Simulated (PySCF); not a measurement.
Structure revision by computed shifts

A compound C₈H₁₁N gives the data below (simulated from a calculation) and was assigned the structure `CC(C)c1ccccn1`.

13C{1H} NMR (computed): δ 153.2 (C), 134.1 (CH, 2C), 120.9 (CH), 115.2 (CH, 2C), 42.1 (CH3, 2C).

1H NMR (400 MHz, computed): δ 6.93 (m, 2H), 6.48 (t, 1H), 6.16 (d, 2H), 2.80 (s, 6H).

- shielding tensors at WP04/pcSseg-1 (GIAO)
- geometry: PBE0-D3(BJ)/def2-SVP
- code: PySCF
- non-relativistic Hamiltonian, no solvent model, one conformer, one averaged value for each set of equivalent atoms

Chemical shifts δ = σref − σ; TMS for 1H, 13C, all at this level.

Q: Compare with the shifts computed for the proposed structure, pairing carbons in order of shift.

A: Mapped SMILES: `[CH3:1][CH:2]([CH3:3])[c:4]1[cH:5][cH:6][cH:7][cH:8][n:9]1` (H(Xn): hydrogen on atom n).

| atom | computed for proposal | given list | difference |
| --- | --- | --- | --- |
| C4 | 174.4 | 153.2 | +21.2 |
| C8 | 155.4 | 134.1 | +21.3 |
| C6 | 141.0 | 134.1 | +6.9 |
| C5 | 126.7 | 120.9 | +5.8 |
| C7 | 125.4 | 115.2 | +10.2 |
| C2 | 42.8 | 115.2 | -72.4 |
| C1 | 25.8 | 42.1 | -16.3 |
| C3 | 25.8 | 42.1 | -16.3 |

The rms difference is 29.3 ppm and the largest -72.4 ppm at C2 (sp3 CH on an aromatic ring). The proposal also would give 7 carbon signals, not 5. The proposal doesn't fit.

Q: Which isomer fits?

A: `InChI=1S/C8H11N/c1-9(2)8-6-4-3-5-7-8/h3-7H,1-2H3`.

- Carbon types of the structure: 1 × C, 5 × CH, 2 × CH3, which accounts for all hydrogens.
- δC 153.2: aromatic carbon bearing nitrogen; the electronegative substituent deshields the carbon that carries it.
- δC 134.1, 120.9, 115.2: aromatic CH.
- δC 42.1: methyl carbon bonded to N; the inductive effect lowers its shielding.
- δH 2.80: hydrogen on a methyl carbon bonded to N; its carbon carries N, an electronegative neighbour.

The shifts were computed for this structure.

Shifts are as computed. Against solution values, carbons near 30 ppm lie about +3 ppm off and those near 130 ppm about +5 ppm. Of 1211 compounds with measured shifts, 218 miss one by over three times the rms of a fit or turn the order of signals round; such compounds aren't used in these exercises. No couplings were computed; multiplicities are counted from neighbouring protons, with m where these are inequivalent, close in shift, in a saturated or five-membered ring or joined by F or P, and br s for small geminal =CH2 splittings.

Time and hardware: of two timed runs behind this (WP04/pcSseg-1 NMR shielding; inputs of 20 atoms), the shorter needed 28 s of wall time and the longer 31 s, on one thread (processor not recorded).
